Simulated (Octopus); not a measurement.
# CHF2 (difluoromethyl radical), step by step

We compute energy and forces (UPZ81 LDA), then energy and gradient (UPZ81 LDA), then energy and gradient (UPZ81 LDA), then energy and forces (UPZ81 LDA), then energy and forces (UPZ81 LDA) of CHF2 (difluoromethyl radical). The setting varied is the grid spacing. 

The results are computed with Octopus 16.4.

3 further runs of the same task are left out: 3 set aside as unsound or not needed.

## 1. The molecule

CHF2: 4 atoms, total charge 0, spin state doublet. As SMILES, `F[CH]F`. The shape is that of a PBE0-D4/def2-TZVP optimisation.

Bond lengths: F1–C2 1.321 Å, C2–F3 1.321 Å, C2–H4 1.090 Å. Angles: F1–C2–F3 111.3°, F1–C2–H4 114.3°, F3–C2–H4 114.3°.

## 2. Energy and forces at UPZ81 LDA (scalar, in the pseudopotentials, pseudodojo_pbesol potentials, box margin 4 angstrom, extra states 0, grid spacing 0.195 angstrom, mix field default) (run 4)

Input file geometry.xyz:

```xyz
4

F     -1.208200     0.264625    -0.141700
C      0.038600     0.063425     0.244400
F      0.433100    -1.166775    -0.029600
H      0.736500     0.838725    -0.073100
```

Launch:

```sh
$ OMP_NUM_THREADS=1 octopus > gs.log
```

Log:

```text
Version                : 16.4
************************** Calculation Mode **************************
Input: [CalculationMode = gs]
Input: [SpinComponents = polarized]
******************************* Space ********************************
Octopus will run in 3 dimension(s).
Octopus will treat the system as periodic in 0 dimension(s).
Input: [AllElectronType = no]
Input: [PseudopotentialSet = pseudodojo_pbesol]
Reading Coordinates from geometry.xyz
****************************** Species *******************************
  Species 'F'
    type             : pseudopotential
    file format      : UPF2
    valence charge   : 7.0
    atomic number    :   9
    form on file     : kleinman-bylander
    lmax             : 2
    llocal           : -1
    projectors per l : 2
    total projectors : 6
    application form : kleinman-bylander
    orbitals         :  4
    bound orbitals   :  4
  Species 'C'
    type             : pseudopotential
    file format      : UPF2
    valence charge   : 4.0
    atomic number    :   6
    form on file     : kleinman-bylander
    lmax             : 1
    llocal           : -1
    projectors per l : 2
    total projectors : 4
    application form : kleinman-bylander
    orbitals         :  4
    bound orbitals   :  4
  Species 'H'
    type             : pseudopotential
    file format      : UPF2
    valence charge   : 1.0
    atomic number    :   1
    form on file     : kleinman-bylander
    lmax             : 1
    llocal           : -1
    projectors per l : 2
    total projectors : 4
    application form : kleinman-bylander
    orbitals         :  1
    bound orbitals   :  1
***************************** Symmetries *****************************
Symmetry elements : (sigma)
Symmetry group    : Cs
Input: [CurvMethod = curv_affine]
Input: [DerivativesStencil = stencil_star]
Input: [SmearingFunction = semiconducting]
Input: [SymmetrizeDensity = no]
******************************* States *******************************
Total electronic charge  =       19.000
Number of states         =       10
States block-size        =        4
************************** Parallelization ***************************
Info: Octopus will run in *serial*
******************************** Grid ********************************
Simulation Box:
  Type = minimum
  Radius  [A] =   4.000
Main mesh:
  Spacing [A] = ( 0.195, 0.195, 0.195)    volume/point [A^3] =      0.00741
  # inner mesh =      59124
  # total mesh =      88509
  Grid Cutoff [eV] =   988.902370    Grid Cutoff [Ry] =    72.682990
Input: [StatesPack = yes]
** Warning:
**   The XCFunctional that you selected does not match the one used
**   to generate the pseudopotentials.
Input: [StatesOrthogonalization = cholesky_serial]
**************************** Theory Level ****************************
Input: [TheoryLevel = kohn_sham]
Exchange-correlation:
  Exchange
    Slater exchange (LDA)
  Correlation
    Perdew & Zunger (Modified) (LDA)
****************************** Hartree *******************************
Input: [DressedOrbitals = no]
The chosen Poisson solver is 'interpolating scaling functions'
Input: [FilterPotentials = filter_TS]
Info: Pseudopotential for F
  Radii for localized parts:
    local part     =  1.2 A
    non-local part =  1.3 A
    orbitals       =  3.5 A
Info: Pseudopotential for C
  Radii for localized parts:
    local part     =  1.1 A
    non-local part =  1.1 A
    orbitals       =  4.8 A
Info: Pseudopotential for H
  Radii for localized parts:
    local part     =  1.1 A
    non-local part =  0.8 A
    orbitals       =  4.6 A
Input: [RelativisticCorrection = non_relativistic]
Input: [DFTULevel = dft_u_none]
Input: [MagneticConstrain = 0]
****************** Approximate memory requirements *******************
Mesh
  global  :       0.7 MiB
  local   :       2.7 MiB
  total   :       3.4 MiB
States
  real    :      13.5 MiB (par_kpoints + par_states + par_domains)
  complex :      27.0 MiB (par_kpoints + par_states + par_domains)
Info: Generating external potential
      done.
Input: [InteractionTiming = timing_exact]
Info: Octopus initialization completed.
Info: Starting calculation mode.
Info: Allocating ground state wave-functions
      Block       1 contains       4 states:       1 -       4
      Block       2 contains       4 states:       5 -       8
      Block       3 contains       2 states:       9 -      10
Info: Ground-state allocation done.
**************************** Eigensolver *****************************
Input: [Eigensolver = cg]
Input: [Preconditioner = pre_filter]
Input: [PreconditionerFilterFactor = 0.5000]
Input: [SubspaceDiagonalization = standard]
Input: [MixField = potential] (what to mix during SCF cycles)
Input: [MixingScheme = broyden]
Info: Mixing uses    4 steps and restarts after   20 steps.
Input: [LCAOStart = lcao_states]
Input: [LCAOScaleFactor = 1.000]
Input: [LCAOMaximumOrbitalRadius = 10.58 A]
Info: Double-precision storage for     8 extra orbitals will be allocated.
Input: [GuessMagnetDensity = ferromagnetic]
Info: Unnormalized total charge =     19.025343
Info: Renormalized total charge =     19.000000
Total Magnetic Moment:
 mz =   5.018451
Local Magnetic Moments (sphere radius [A] =   0.545):
 Ion                    mz
   1         F       0.579890
   2         C       0.486948
   3         F       0.582713
   4         H       0.377526
Info: Setting up Hamiltonian.
Info: Performing initial LCAO calculation with     13 orbitals.
Info: Getting Hamiltonian matrix elements.
Eigenvalues [eV]
 #st  Spin   Eigenvalue      Occupation
   1   up   -34.762508       1.000000
   1   dn   -32.962545       1.000000
   2   up   -33.364431       1.000000
   2   dn   -31.630916       1.000000
   3   up   -19.715983       1.000000
   3   dn   -17.522921       1.000000
   4   up   -16.712433       1.000000
   4   dn   -14.909507       1.000000
   5   up   -16.403172       1.000000
   5   dn   -14.219445       1.000000
   6   up   -15.110124       1.000000
   6   dn   -13.466379       1.000000
   7   up   -13.636131       1.000000
   7   dn   -12.052892       1.000000
   8   up   -13.231777       1.000000
   8   dn   -11.630666       1.000000
   9   up   -12.901999       1.000000
   9   dn   -10.410454       1.000000
  10   up    -6.692258       1.000000
  10   dn    -4.232767       0.000000
Info: Ground-state restart information will be written to 'restart/gs'.
Info: SCF using real wavefunctions.
Info: Starting SCF iteration.
*********************** SCF CYCLE ITER #    1 ************************
 etot  = -1.58068549E+03 abs_ev   =  6.90E+00 rel_ev   =  1.98E-02
 ediff =        5.81E+01 abs_dens =  4.41E+00 rel_dens =  2.32E-01
Converged eigenvectors: 0
#  State  Spin  Eigenvalue [eV]  Occupation    Error
      1    up      -35.045500    1.000000   ( 3.6E-02)
      2    up      -33.596874    1.000000   ( 5.7E-02)
      1    dn      -33.187069    1.000000   ( 3.3E-02)
      2    dn      -31.824827    1.000000   ( 2.6E-02)
      3    up      -20.420477    1.000000   ( 6.4E-02)
      3    dn      -17.992903    1.000000   ( 5.3E-02)
      4    up      -17.275968    1.000000   ( 6.7E-02)
      5    up      -17.254019    1.000000   ( 5.6E-02)
  [output of 2 eigenvalues skipped: maximum error = 5.5E-02]
      5    dn      -14.714595    1.000000   ( 5.5E-02)
      7    up      -13.800929    1.000000   ( 3.8E-02)
      6    dn      -13.686444    1.000000   ( 3.5E-02)
      8    up      -13.400717    1.000000   ( 4.7E-02)
      9    up      -13.376841    1.000000   ( 4.6E-02)
      7    dn      -12.197939    1.000000   ( 3.3E-02)
      8    dn      -11.772830    1.000000   ( 2.9E-02)
      9    dn      -10.902289    1.000000   ( 6.0E-02)
     10    up       -6.981307    1.000000   ( 5.1E-02)
     10    dn       -4.494005    0.000000   ( 5.0E-02)
                                                               ^
Total Magnetic Moment:
 mz =   1.000000
Local Magnetic Moments (sphere radius [A] =   0.545):
 Ion                    mz
   1         F       0.081511
   2         C       0.212943
   3         F       0.082796
   4         H       0.067802
*********************** SCF CYCLE ITER #    2 ************************
 etot  = -1.54477583E+03 abs_ev   =  2.03E+01 rel_ev   =  6.18E-02
 ediff =        1.32E+00 abs_dens =  6.30E-01 rel_dens =  3.32E-02
Converged eigenvectors: 0
#  State  Spin  Eigenvalue [eV]  Occupation    Error
      1    dn      -33.353058    1.000000   ( 9.3E-03)
      1    up      -32.791937    1.000000   ( 7.5E-03)
      2    dn      -31.820062    1.000000   ( 1.0E-02)
      2    up      -31.239909    1.000000   ( 6.9E-03)
      3    dn      -18.509308    1.000000   ( 2.0E-02)
      3    up      -18.001699    1.000000   ( 1.7E-02)
      4    dn      -15.535187    1.000000   ( 1.8E-02)
      5    dn      -15.490600    1.000000   ( 1.2E-02)
  [output of 2 eigenvalues skipped: maximum error = 1.7E-02]
      6    dn      -13.591110    1.000000   ( 9.4E-03)
      6    up      -13.548537    1.000000   ( 1.4E-02)
      7    dn      -11.951916    1.000000   ( 9.8E-03)
      8    dn      -11.619397    1.000000   ( 9.0E-03)
      7    up      -11.588583    1.000000   ( 9.7E-03)
      9    dn      -11.562209    1.000000   ( 1.6E-02)
      8    up      -11.008570    1.000000   ( 1.8E-02)
      9    up      -10.828204    1.000000   ( 8.0E-03)
     10    up       -5.776702    1.000000   ( 1.8E-02)
     10    dn       -4.573923    0.000000   ( 1.8E-02)
                                                                  ^
Total Magnetic Moment:
 mz =   1.000000
Local Magnetic Moments (sphere radius [A] =   0.545):
 Ion                    mz
   1         F       0.063452
   2         C       0.213239
   3         F       0.065344
   4         H       0.007148
[eigenvalue tables of the cycles between left out]
*********************** SCF CYCLE ITER #    3 ************************
 etot  = -1.52516899E+03 abs_ev   =  9.41E+00 rel_ev   =  2.95E-02
 ediff =        7.21E-01 abs_dens =  2.23E-01 rel_dens =  1.17E-02
*********************** SCF CYCLE ITER #    4 ************************
 etot  = -1.51194992E+03 abs_ev   =  7.06E+00 rel_ev   =  2.27E-02
 ediff =        4.86E-01 abs_dens =  1.48E-01 rel_dens =  7.77E-03
*********************** SCF CYCLE ITER #    5 ************************
 etot  = -1.51260047E+03 abs_ev   =  3.59E-01 rel_ev   =  1.15E-03
 ediff =        2.39E-02 abs_dens =  2.93E-02 rel_dens =  1.54E-03
*********************** SCF CYCLE ITER #    6 ************************
 etot  = -1.51387667E+03 abs_ev   =  6.27E-01 rel_ev   =  2.01E-03
 ediff =        4.69E-02 abs_dens =  3.18E-02 rel_dens =  1.67E-03
*********************** SCF CYCLE ITER #    7 ************************
 etot  = -1.51474174E+03 abs_ev   =  3.61E-01 rel_ev   =  1.15E-03
 ediff =        3.18E-02 abs_dens =  1.70E-02 rel_dens =  8.93E-04
*********************** SCF CYCLE ITER #    8 ************************
 etot  = -1.51456718E+03 abs_ev   =  9.65E-02 rel_ev   =  3.09E-04
 ediff =        6.42E-03 abs_dens =  3.72E-03 rel_dens =  1.96E-04
*********************** SCF CYCLE ITER #    9 ************************
 etot  = -1.51438402E+03 abs_ev   =  6.43E-02 rel_ev   =  2.06E-04
 ediff =        6.73E-03 abs_dens =  3.00E-03 rel_dens =  1.58E-04
*********************** SCF CYCLE ITER #   10 ************************
 etot  = -1.51439064E+03 abs_ev   =  1.62E-02 rel_ev   =  5.18E-05
 ediff =        2.43E-04 abs_dens =  5.09E-04 rel_dens =  2.68E-05
*********************** SCF CYCLE ITER #   11 ************************
 etot  = -1.51443038E+03 abs_ev   =  2.53E-02 rel_ev   =  8.08E-05
 ediff =        1.46E-03 abs_dens =  3.91E-04 rel_dens =  2.06E-05
*********************** SCF CYCLE ITER #   12 ************************
 etot  = -1.51444519E+03 abs_ev   =  1.01E-02 rel_ev   =  3.23E-05
 ediff =        5.44E-04 abs_dens =  2.33E-04 rel_dens =  1.23E-05
*********************** SCF CYCLE ITER #   13 ************************
 etot  = -1.51443610E+03 abs_ev   =  4.45E-03 rel_ev   =  1.42E-05
 ediff =        3.34E-04 abs_dens =  1.21E-04 rel_dens =  6.39E-06
*********************** SCF CYCLE ITER #   14 ************************
 etot  = -1.51443548E+03 abs_ev   =  5.35E-04 rel_ev   =  1.71E-06
 ediff =        2.28E-05 abs_dens =  5.81E-05 rel_dens =  3.06E-06
*********************** SCF CYCLE ITER #   15 ************************
 etot  = -1.51443790E+03 abs_ev   =  1.37E-03 rel_ev   =  4.39E-06
 ediff =        8.92E-05 abs_dens =  2.56E-05 rel_dens =  1.35E-06
*********************** SCF CYCLE ITER #   16 ************************
 etot  = -1.51443813E+03 abs_ev   =  1.77E-05 rel_ev   =  5.68E-08
 ediff =        8.37E-06 abs_dens =  7.99E-06 rel_dens =  4.20E-07
Converged eigenvectors: 0
#  State  Spin  Eigenvalue [eV]  Occupation    Error
      1    up      -32.503741    1.000000   ( 1.7E-06)
      1    dn      -32.274184    1.000000   ( 1.7E-06)
      2    up      -30.896997    1.000000   ( 8.2E-07)
      2    dn      -30.700459    1.000000   ( 7.6E-07)
      3    up      -17.511921    1.000000   ( 2.6E-07)
      3    dn      -17.099127    1.000000   ( 2.9E-07)
      4    up      -14.543759    1.000000   ( 1.5E-06)
      5    up      -14.413423    1.000000   ( 2.2E-07)
  [output of 2 eigenvalues skipped: maximum error = 1.1E-06]
      6    up      -13.091987    1.000000   ( 1.1E-06)
      6    dn      -12.536935    1.000000   ( 1.0E-06)
      7    up      -11.135024    1.000000   ( 1.5E-06)
      7    dn      -10.839398    1.000000   ( 5.6E-07)
      8    up      -10.583319    1.000000   ( 1.5E-06)
      8    dn      -10.470552    1.000000   ( 4.5E-07)
      9    up      -10.402090    1.000000   ( 1.0E-06)
      9    dn      -10.167220    1.000000   ( 9.2E-07)
     10    up       -5.110419    1.000000   ( 4.4E-07)
     10    dn       -3.499646    0.000000   ( 3.2E-07)
                                                                 ^
Total Magnetic Moment:
 mz =   1.000000
Local Magnetic Moments (sphere radius [A] =   0.545):
 Ion                    mz
   1         F       0.071510
   2         C       0.201540
   3         F       0.072722
   4         H       0.020495
*********************** SCF CYCLE ITER #   17 ************************
 etot  = -1.51443791E+03 abs_ev   =  2.29E-04 rel_ev   =  7.33E-07
 ediff =        8.19E-06 abs_dens =  6.87E-06 rel_dens =  3.62E-07
Converged eigenvectors: 0
#  State  Spin  Eigenvalue [eV]  Occupation    Error
      1    up      -32.503733    1.000000   ( 1.4E-06)
      1    dn      -32.274179    1.000000   ( 1.4E-06)
      2    up      -30.896988    1.000000   ( 5.4E-07)
      2    dn      -30.700452    1.000000   ( 6.3E-07)
      3    up      -17.511905    1.000000   ( 4.4E-07)
      3    dn      -17.099116    1.000000   ( 2.8E-07)
      4    up      -14.543749    1.000000   ( 9.0E-07)
      5    up      -14.413402    1.000000   ( 3.7E-07)
  [output of 2 eigenvalues skipped: maximum error = 7.0E-07]
      6    up      -13.091979    1.000000   ( 9.1E-07)
      6    dn      -12.536920    1.000000   ( 8.0E-07)
      7    up      -11.135015    1.000000   ( 6.3E-07)
      7    dn      -10.839380    1.000000   ( 5.0E-07)
      8    up      -10.583307    1.000000   ( 1.1E-06)
      8    dn      -10.470538    1.000000   ( 4.1E-07)
      9    up      -10.402070    1.000000   ( 8.3E-07)
      9    dn      -10.167204    1.000000   ( 8.0E-07)
     10    up       -5.110408    1.000000   ( 3.8E-07)
     10    dn       -3.499634    0.000000   ( 2.2E-07)
                                                                 ^
Total Magnetic Moment:
 mz =   1.000000
Local Magnetic Moments (sphere radius [A] =   0.545):
 Ion                    mz
   1         F       0.071510
   2         C       0.201540
   3         F       0.072723
   4         H       0.020495
Info: SCF converged in   17 iterations
** Warning:
**   Some of the states are not fully converged!
Info: Number of matrix-vector products:       3146
Octopus emitted 2 warnings.
```

It took 8.4 s on 1 thread of Intel Xeon 6975P-C (Granite Rapids), shared host; peak memory 0.093 GiB.

[end of part 1 of 4]
